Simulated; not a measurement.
**CHClFN (SMILES [H]/N=C(/F)Cl): r2SCAN/def2-SVPD**

Aim: the vertical ionisation energy of CHClFN at r2SCAN/def2-SVPD, from 2 runs. 

The calculation is run with an electronic-structure code.

84 further runs of the same task are left out: 84 set aside as unsound or not needed. Runs told in other sessions of the task aren't counted.

### 1 The structure to begin with

CHClFN: 5 atoms, total charge 0, spin state singlet. SMILES: `[H]/N=C(/F)Cl`. The coordinates come from a PBE0-D4/def2-TZVP relaxation.

Bond lengths: N1–C2 1.237 Å, C2–F3 1.314 Å, C2–Cl4 1.729 Å, N1–H5 1.013 Å. Angles: N1–C2–F3 121.4°, N1–C2–Cl4 128.7°, F3–C2–Cl4 110.0°, C2–N1–H5 112.7°.

### 2 A single-point energy at r2SCAN/def2-SVPD

The input, in.yaml:

```yaml
crystal:
  periodic: [false, false, false]
  atoms:
    - {symbol: "N", position_ang: [0.321100, 0.940500, 0.274400]}
    - {symbol: C, position_ang: [0.137900, -0.274600, 0.128500]}
    - {symbol: F, position_ang: [0.810300, -1.157400, 0.832100]}
    - {symbol: Cl, position_ang: [-0.953500, -1.081700, -0.943200]}
    - {symbol: H, position_ang: [-0.266000, 1.499600, -0.333300]}
basis:
  gaussian:
    orbitals: def2-SVPD
hamiltonian:
  xc: {name: r2SCAN}
accuracy: high
output: {orbitals: {seedname: orbitals}}
```

Command:

```
$ dft run in.yaml --threads 1 --pin off --max-ram 2610MiB --events-out events.jsonl --progress --plain --runs-dir runs
```

The program printed:

```text
Warning: RAYON_NUM_THREADS=1 ignored (pool sized by the plan → 1); use --threads N
Functional definition: r2SCAN
  name "r2SCAN"
  parameter k0 = 0.174
  parameter k1 = 0.065
  parameter a1 = 4.9479
  exchange = r2scan_x(k0 = k0, k1 = k1, a1 = a1)
  correlation = r2scan_c
1950 factors; integrals over basis functions are off by at most 3.7e-9 eV
mean field evaluation 1: about -17765.9605 eV, gradient 5.3e1 eV
mean field evaluation 2: about -17733.2931 eV, gradient 1.2e2 eV
mean field evaluation 4: about -17771.2770 eV, gradient 1.0e1 eV
mean field evaluation 8: about -17771.4699 eV, gradient 5.2e-1 eV
mean field evaluation 16: about -17771.4705 eV, gradient 6.2e-5 eV
mean field -17771.47045697 eV, -653.0894933584 hartree, gradient 1.1e-8 eV, S^2 0.000000; 0 other end points of the search recorded, 0 dependent functions left out
reference -17771.47045784 eV, -653.0894933903 hartree; 20, 20 occupied and 78, 78 virtual orbitals, 1950 factors
Total energy: -17771.47045784 eV, -653.0894933903 hartree
```

It took 14 s on 1 thread of Arm Neoverse V1, shared host; peak memory 0.28 GiB.

### 3 The doublet cation at the same level

The input, in.yaml:

```yaml
crystal:
  periodic: [false, false, false]
  atoms:
    - symbol: "N"
      position_ang: [0.321100, 0.940500, 0.274400]
    - symbol: C
      position_ang: [0.137900, -0.274600, 0.128500]
    - symbol: F
      position_ang: [0.810300, -1.157400, 0.832100]
    - symbol: Cl
      position_ang: [-0.953500, -1.081700, -0.943200]
    - symbol: H
      position_ang: [-0.266000, 1.499600, -0.333300]
basis:
  gaussian:
    orbitals: def2-SVPD
hamiltonian:
  xc: r2scan
accuracy: high
magnetization:
  spin_polarized: true
  initial_magnetization: 1
output: {orbitals: {seedname: orbitals}}
total_charge: 1
```

Command:

```
$ dft run in.yaml --threads 1 --pin off --max-ram 2610MiB --events-out events.jsonl --progress --plain --runs-dir runs
```

The program printed, cut to the lines that bear on the results:

```text
Warning: RAYON_NUM_THREADS=1 ignored (pool sized by the plan → 1); use --threads N
[... 7 set-up lines as earlier in the session ...]
1950 factors; integrals over basis functions are off by at most 3.7e-9 eV
mean field evaluation 1: about -17743.6741 eV, gradient 6.0e1 eV
mean field evaluation 2: about -17640.0493 eV, gradient 1.4e2 eV
mean field evaluation 4: about -17757.7700 eV, gradient 2.2e1 eV
mean field evaluation 8: about -17760.0300 eV, gradient 1.1e0 eV
mean field evaluation 16: about -17760.0347 eV, gradient 8.4e-4 eV
mean field evaluation 32: about -17760.0347 eV, gradient 1.0e-6 eV
mean field -17760.03470079 eV, -652.6692370700 hartree, gradient 8.1e-8 eV, S^2 0.761385; 4 other end points of the search recorded, 0 dependent functions left out
reference -17760.03471841 eV, -652.6692377178 hartree; 20, 19 occupied and 78, 79 virtual orbitals, 1950 factors
Total energy: -17760.03471841 eV, -652.6692377178 hartree
```

Wall time 51 s (1 thread of Arm Neoverse V1, shared host); peak memory 0.41 GiB.

### 4 Summary of results

Level: r2SCAN/def2-SVPD.

```
                                          quantity          value
                      singlet CHClFN: total energy  -653.08949 Eh
                       singlet CHClFN: HOMO energy       -7.94 eV
                       singlet CHClFN: LUMO energy       -1.50 eV
                     singlet CHClFN: HOMO–LUMO gap        6.45 eV
                      doublet cation: total energy  -652.66924 Eh
doublet cation: HOMO energy (highest over α and β)      -15.66 eV
 doublet cation: LUMO energy (lowest over α and β)      -14.73 eV
                              doublet cation: ⟨S²⟩          0.761
vertical ionisation energy (to the doublet cation)      11.436 eV
```

**Reading.** Removing an electron at fixed nuclei costs 11.44 eV (264 kcal/mol). The negative HOMO energy of the first species, 7.94 eV, lies 3.49 eV below that difference.
